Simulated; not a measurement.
in.yaml

```yaml
crystal:
  periodic: [false, false, false]
  atoms:
    - {symbol: Ge, position_ang: [0.000000, -0.039686, 1.017522]}
    - {symbol: Na, position_ang: [0.000000, 0.023120, -3.253546]}
    - {symbol: H, position_ang: [0.000000, 2.332770, 0.878492]}
basis:
  gaussian: {orbitals: def2-mTZVP}
magnetization: {spin_polarized: true, initial_magnetization: 0}
correlation: {method: ccsdt, electrons: outside_noble_gas, diis_vectors: 4}
```

```sh
$ dft run in.yaml --threads 1 --pin off --events-out ev --progress --plain --max-ram 2393MiB
```

Output:

```
803 factors; integrals over basis functions are off by at most 1.9e-7 eV
mean field evaluation 1: about -60889.0166 eV, gradient 5.8e0 eV
mean field evaluation 2: about -60889.0213 eV, gradient 5.8e0 eV
mean field evaluation 4: about -60889.5903 eV, gradient 1.1e0 eV
mean field evaluation 8: about -60889.6019 eV, gradient 1.5e-3 eV
mean field evaluation 16: about -60889.7049 eV, gradient 6.9e-1 eV
mean field evaluation 32: about -60890.6253 eV, gradient 4.2e-2 eV
mean field evaluation 64: about -60890.4560 eV, gradient 5.5e-4 eV
mean field evaluation 96: about -60890.6214 eV, gradient 4.3e-1 eV
mean field evaluation 128: about -60889.6019 eV, gradient 4.8e-6 eV
mean field evaluation 160: about -60890.4174 eV, gradient 3.1e-1 eV
...
mean field -60890.63443234 eV, -2237.6895422341 hartree, gradient 1.5e-6 eV, S^2 1.505671; 44 other end points of the search recorded, 0 dependent functions left out
determinant -60890.63443234 eV, -2237.6895422341 hartree, with singles and doubles -60892.92426746 eV, -2237.7736921226 hartree
determinant -60890.62292221 eV, -2237.6891192445 hartree, with singles and doubles -60892.91078386 eV, -2237.7731966094 hartree
determinant -60890.45602521 eV, -2237.6829858931 hartree, with singles and doubles -60892.89849134 eV, -2237.7727448677 hartree
determinant -60890.42123719 eV, -2237.6817074568 hartree, with singles and doubles -60892.88324049 eV, -2237.7721844093 hartree
determinant -60890.06593880 eV, -2237.6686504818 hartree, with singles and doubles -60891.72399041 eV, -2237.7295827548 hartree
determinant -60889.75944197 eV, -2237.6573869313 hartree, with singles and doubles -60891.44080594 eV, -2237.7191759172 hartree
determinant -60889.61295600 eV, -2237.6520036709 hartree, with singles and doubles -60891.23989006 eV, -2237.7117923950 hartree
determinant -60889.18704740 eV, -2237.6363518186 hartree, with singles and doubles -60891.59080862 eV, -2237.7246884143 hartree
determinant -60889.03768112 eV, -2237.6308627089 hartree, with singles and doubles -60891.61804452 eV, -2237.7256893148 hartree
determinant -60888.82307776 eV, -2237.6229761809 hartree, with singles and doubles -60890.49455508 eV, -2237.6844018398 hartree
determinant -60888.78392802 eV, -2237.6215374546 hartree, with singles and doubles -60891.82762905 eV, -2237.7333914045 hartree
determinant -60888.67337583 eV, -2237.6174747367 hartree, with singles and doubles -60890.23328743 eV, -2237.6748004307 hartree
determinant -60888.50408988 eV, -2237.6112535926 hartree, with singles and doubles -60890.65114878 eV, -2237.6901565518 hartree
determinant -60888.40016124 eV, -2237.6074342857 hartree, with singles and doubles -60890.65667050 eV, -2237.6903594712 hartree
determinant -60888.33057140 eV, -2237.6048769063 hartree, with singles and doubles -60890.42360307 eV, -2237.6817944012 hartree
determinant -60888.31564102 eV, -2237.6043282249 hartree, with singles and doubles -60890.59017705 eV, -2237.6879158821 hartree
determinant -60888.21525536 eV, -2237.6006391199 hartree, with singles and doubles -60890.29978511 eV, -2237.6772441753 hartree
determinant -60888.17097172 eV, -2237.5990117261 hartree, with singles and doubles -60890.56996780 eV, -2237.6871732058 hartree
determinant -60888.07558119 eV, -2237.5955061889 hartree, with singles and doubles -60890.85801759 eV, -2237.6977588406 hartree
determinant -60888.05678144 eV, -2237.5948153108 hartree, with singles and doubles -60890.93092760 eV, -2237.7004382340 hartree
...
determinant -60887.79279528 eV, -2237.5851139983 hartree, with singles and doubles -60889.62854874 eV, -2237.6525766937 hartree
determinant -60887.74292071 eV, -2237.5832811418 hartree, with singles and doubles -60889.94550725 eV, -2237.6642247039 hartree
determinant -60887.45773909 eV, -2237.5728009106 hartree, with singles and doubles -60889.86468203 eV, -2237.6612544321 hartree
determinant -60890.63443234 eV, -2237.6895422341 hartree, with singles and doubles -60892.91554033 eV, -2237.7733714065 hartree
determinant -60890.62292221 eV, -2237.6891192445 hartree, with singles and doubles -60892.90107771 eV, -2237.7728399149 hartree
determinant -60890.45602521 eV, -2237.6829858931 hartree, with singles and doubles -60892.88649541 eV, -2237.7723040255 hartree
determinant -60890.42123719 eV, -2237.6817074568 hartree, with singles and doubles -60892.87120467 eV, -2237.7717421009 hartree
determinant -60890.06593880 eV, -2237.6686504818 hartree, with singles and doubles -60891.71553007 eV, -2237.7292718429 hartree
determinant -60889.75944197 eV, -2237.6573869313 hartree, with singles and doubles -60891.42830953 eV, -2237.7187166828 hartree
determinant -60889.61295600 eV, -2237.6520036709 hartree, with singles and doubles -60891.23027813 eV, -2237.7114391629 hartree
determinant -60889.18704740 eV, -2237.6363518186 hartree, with singles and doubles -60891.56511822 eV, -2237.7237443094 hartree
determinant -60889.03768112 eV, -2237.6308627089 hartree, with singles and doubles -60891.60036042 eV, -2237.7250394363 hartree
determinant -60888.82307776 eV, -2237.6229761809 hartree, with singles and doubles -60890.49110676 eV, -2237.6842751161 hartree
determinant -60888.78392802 eV, -2237.6215374546 hartree, with singles and doubles -60891.80990384 eV, -2237.7327400151 hartree
determinant -60888.67337583 eV, -2237.6174747367 hartree, with singles and doubles -60890.22555775 eV, -2237.6745163702 hartree
determinant -60888.50408988 eV, -2237.6112535926 hartree, with singles and doubles -60890.63691873 eV, -2237.6896336072 hartree
determinant -60888.40016124 eV, -2237.6074342857 hartree, with singles and doubles -60890.64011739 eV, -2237.6897511560 hartree
determinant -60888.33057140 eV, -2237.6048769063 hartree, with singles and doubles -60890.40349652 eV, -2237.6810554992 hartree
determinant -60888.31564102 eV, -2237.6043282249 hartree, with singles and doubles -60890.57658598 eV, -2237.6874164195 hartree
determinant -60888.21525536 eV, -2237.6006391199 hartree, with singles and doubles -60890.27944538 eV, -2237.6764967039 hartree
determinant -60888.17097172 eV, -2237.5990117261 hartree, with singles and doubles -60890.55822791 eV, -2237.6867417729 hartree
determinant -60888.07558119 eV, -2237.5955061889 hartree, with singles and doubles -60890.84377510 eV, -2237.6972354388 hartree
determinant -60888.05678144 eV, -2237.5948153108 hartree, with singles and doubles -60890.91678678 eV, -2237.6999185684 hartree
determinant -60888.05196533 eV, -2237.5946383220 hartree, with singles and doubles -60890.87515278 eV, -2237.6983885472 hartree
determinant -60887.83319224 eV, -2237.5865985591 hartree, with singles and doubles -60890.34197343 eV, -2237.6787945673 hartree
determinant -60887.79279528 eV, -2237.5851139983 hartree, with singles and doubles -60889.63528084 eV, -2237.6528240938 hartree
determinant -60887.74292071 eV, -2237.5832811418 hartree, with singles and doubles -60889.93658444 eV, -2237.6638967967 hartree
determinant -60887.45773909 eV, -2237.5728009106 hartree, with singles and doubles -60889.84927143 eV, -2237.6606881030 hartree
determinant -60890.63443234 eV, -2237.6895422341 hartree, with singles and doubles -60892.92871407 eV, -2237.7738555325 hartree
determinant -60890.62292221 eV, -2237.6891192445 hartree, with singles and doubles -60892.92145490 eV, -2237.7735887630 hartree
determinant -60890.45602521 eV, -2237.6829858931 hartree, with singles and doubles -60892.90869403 eV, -2237.7731198097 hartree
determinant -60890.42123719 eV, -2237.6817074568 hartree, with singles and doubles -60892.92526053 eV, -2237.7737286172 hartree
19 core orbitals not correlated: weight in the atoms' cores, before any rotation towards them, 1.000 or more for the frozen orbitals, at most 0.000 for the correlated occupied ones
reference -60890.45602521 eV, -2237.6829858931 hartree; 3, 3 occupied and 31, 31 virtual orbitals, 803 factors
second order -1.40991257 eV of doubles, -0.00000000 eV of singles
...
cycle  43  -2.74732896 eV  change   -1.3e-7 eV  update   2.9e-7
cycle   1  -2.74732908 eV  update   3.6e-7
cycle   2  -2.74732925 eV  change   -1.7e-7 eV  update   3.0e-7
cycle   3  -2.74732952 eV  change   -2.7e-7 eV  update   2.6e-7
cycle   4  -2.74732979 eV  change   -2.7e-7 eV  update   2.3e-7
cycle   5  -2.74733014 eV  change   -3.5e-7 eV  update   2.2e-7
cycle   6  -2.74733055 eV  change   -4.2e-7 eV  update   1.8e-7
cycle   7  -2.74733087 eV  change   -3.1e-7 eV  update   1.4e-7
cycle   8  -2.74733105 eV  change   -1.8e-7 eV  update   1.1e-7
cycle   9  -2.74733112 eV  change   -6.9e-8 eV  update   7.0e-8
WARN: the results are in doubt because among natural orbitals full CI differs from the method by +0.232 eV
Total energy: -60893.20335633 eV, -2237.7839484495 hartree
In doubt: among natural orbitals full CI differs from the method by +0.232 eV
```

The T1 diagnostic is 0.139.

Ran on 1 thread of Arm Neoverse V1, shared host: 56 s wall, 0.16 GiB peak host memory.
